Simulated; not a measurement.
Rock-salt LiI was calculated with LC-ωPBE (PAW).

Input:

Input:
```yaml
crystal:
  lattice:
    - [0.0, 2.9156420705, 2.9156420705]
    - [2.9156420705, 0.0, 2.9156420705]
    - [2.9156420705, 2.9156420705, 0.0]
  atoms:
    - { symbol: Li, position: [0.0, 0.0, 0.0] }
    - { symbol: I, position: [0.5, 0.5, 0.5] }
basis:
  ecutwfc: 460
  ecutrho_ratio: 4
  xc_grid: 2
kpoints:
  mp_grid: { grid: [8, 8, 8] }
hamiltonian:
  xc: lc_wpbe
  dispersion: none
  pseudopotentials: { kind: paw }
scf:
  occupations: { method: fermi_dirac, width: 0.01 }
  convergence: { dr2_threshold: 0.0000000002 }
output:
  forces: true
  stress: true
  eigenvalues: true
```

Q: How many irreducible k-points, plane waves at Γ does the program set up, and what pressure does the run end with?

A: 29 irreducible k-points, 1067 plane waves at Γ; P = 1.33 GPa, so the cell is compressed on average and its volume would grow at this level.

Output (set-up and result lines):

```
WARN output.stress: scf.exx.energy_threshold = 1e-6 eV is looser than the 2e-8 eV advised for a stress under a hybrid functional (1e-8 eV for each atom of the …
Crystal: 2 atoms, lattice volume = 49.572 Å³
Basis set: ecut = 460 eV, 1067 PW (Γ), exchange–correlation on 60×60×60 points (8 copies of the dense FFT grid, shifted against one another)
Bands: 14, of which v1, the nominal top of the filled ones, is band 10 counted from 1 (9 counted from 0)
Symmetry: 48 space group operations
Space group: Fm-3m (ITA 225), of the structure as read, at distance tolerance 3.7e-5 Å
k-points: 29 of 512
SCF iter   1: F=—  HF=-7719.967298 eV  |F-HF|=—  |Δ(HF+E_count)|=         —  Δρ=8.81e-4  dr2=7.84e-4
SCF iter   2: F=-7719.967213 eV  HF=-7719.967187 eV  |F-HF|=2.64e-5  |Δ(HF+E_count)|=   1.11e-4  Δρ=2.78e-4  dr2=3.90e-5
Crystal: 2 atoms, lattice volume = 49.572 Å³
Initial density: handed on by an earlier stage of this run
Functional: x = pbe(κ = 0.804, μ = 0.2195149727645171) + 1 (exact − pbe) at long range (ω = 0.7558904498503081 Å⁻¹), c = pbe(β = 0.06672455060314922)
  ...
Crystal: 2 atoms, lattice volume = 49.572 Å³
SCF 3 converged in 5 iterations: F = -7718.661280 eV  dr2 = 1.00e-10
Crystal: 2 atoms, lattice volume = 49.572 Å³
SCF iter   2: F=—  HF=-7718.661280 eV  |F-HF|=—  |Δ(HF+E_count)|=   3.80e-9  Δρ=7.10e-7  dr2=3.28e-10
SCF iter   3: F=-7718.661280 eV  HF=-7718.661280 eV  |F-HF|=2.09e-11  |Δ(HF+E_count)|=  1.28e-10  Δρ=1.94e-7  dr2=4.07e-11
SCF 4 converged in 3 iterations: F = -7718.661280 eV  dr2 = 4.07e-11
Free energy (F): -7718.661280 eV
Internal energy: -7718.661280 eV  (E = F + TS)
E sigma→0 (E₀):  -7718.661280 eV
Fermi energy:    6.821448 eV
--- Forces (eV/Å), atoms counted from 1 ---
  atom   1  Li    -0.00000000     0.00000000     0.00000000
  atom   2  I      0.00000000     0.00000000     0.00000000
--- Stress (GPa, compression-positive) ---
        1.330355      -0.000000       0.000000
        0.000000       1.330355      -0.000000
       -0.000000      -0.000000       1.330355
  P = ⅓ Tr σ = 1.3304 GPa (13.304 kbar)
```

The cell is one volume of an energy–volume scan, off the minimum.

The PAW data were made under PBE.

The result took very roughly 100 core-seconds.
